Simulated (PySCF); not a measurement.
One ligand changed at a time: Pt(CO)3L. All species are isolated molecules in the gas phase. One relaxed conformer stands for each flexible species; it need not be the lowest. Multiplicities are imposed; where one is given, others were not computed. Strings in code marks are SMILES.

A: L = H2S ([Pt(CO)3(H2S)])
B: L = C2H4
C: L = CS ([Pt(CO)3(CS)])
D: free ligand CS

Put the candidates in order of LUMO, lowest first, for PySCF with TPSSh-D3(BJ)/def2-TZVP // TPSS-D3(BJ)/def2-SVP.

D (-2.90 eV), A (-2.63 eV), C (-2.57 eV), B (-1.95 eV)
